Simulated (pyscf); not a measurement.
# Four-centre exchange: ZnH₂ (SMILES [ZnH2]) + HO–SiH₃ (SMILES O[SiH3]) -> HO–SiH₂–ZnH (SMILES O[SiH2][ZnH]) + H₂ (SMILES [H][H])

Gas phase, singlet surface, charge 0. Bonds broken: Zn1–H2, Si5–H7. Bonds formed: Zn1–Si5, H2–H7. PySCF, gas phase, ωB97X-D3(BJ)/def2-SVP geometries.

Transition state (Å):

```xyz
9

Zn     0.7614    -0.2614    -0.5734
H     -0.0266     1.1818    -1.6154
H      2.0486    -0.7809    -1.2208
O     -0.5431    -0.2821     0.7730
Si    -1.9332     0.9933     0.7854
H     -0.5161    -0.8971     1.5150
H     -0.6429     1.3151    -1.0755
H     -1.7145     1.4370     2.2263
H     -3.0496    -0.0040     1.0643
```

One imaginary mode, 230i cm⁻¹; descent along it reached the two sides named, in the forms told below.

| bond | change | reactant side (Å) | saddle | product side |
|---|---|---|---|---|
| Zn1–H2 | breaks | 1.566 | 1.947 | 2.7 |
| Si5–H7 | breaks | 1.479 | 2.287 | 3.5 |
| Zn1–Si5 | forms | 3.5 | 3.3 | 2.369 |
| H2–H7 | forms | 2.9 | 0.830 | 0.762 |

Electronic energies relative to the separated reactants (kcal/mol):

| level | barrier | reaction energy | reverse barrier |
|---|---|---|---|
| ωB97X-D3(BJ)/def2-TZVP | 40.8 | -0.5 | 41.3 |
| PBE/def2-TZVP | 37.5 | -0.2 | 37.7 |
| r²SCAN/def2-TZVP | 39.4 | +1.3 | 38.0 |
| B3LYP-D3(BJ)/def2-TZVP | 40.0 | +1.7 | 38.3 |
| PBE0-D3(BJ)/def2-TZVP | 38.4 | +0.5 | 37.9 |
| M06-2X/def2-TZVP | 36.9 | +1.3 | 35.6 |
| ωB97M-D3(BJ)/def2-TZVP | 41.6 | +3.0 | 38.7 |
| HF/def2-TZVP | 54.2 | +8.7 | 45.5 |

With ωB97M-D3(BJ)/def2-TZVP energies and thermal terms (ideal gas, 1 atm, RRHO with modes under 100 cm⁻¹ raised to 100, one conformer, R ln 2 for chiral ones without a mode under 150 cm⁻¹), in kcal/mol:

| T (K) | ΔH‡ | ΔG‡ | ΔH | ΔG |
|---|---|---|---|---|
| 298 | 40.7 | 49.7 | +2.1 | +3.1 |
| 600 | 41.3 | 58.6 | +3.2 | +3.7 |
| 900 | 41.9 | 67.1 | +3.8 | +3.8 |
| 1200 | 42.4 | 75.4 | +4.0 | +3.8 |

On the reactant side the descent ends in an adduct with a O–Zn contact, 8.2 kcal/mol under the separated species and 49.0 kcal/mol under the saddle at ωB97X-D3(BJ)/def2-TZVP. HO–SiH₂–ZnH lies 15.2 kcal/mol over its isomer H₃Si–O–ZnH (electronic energy, ωB97M-D3(BJ)/def2-TZVP). This is the saddle that the search found; another between the same sides may lie lower. Elements up to Kr have no core potential and no relativistic terms here.
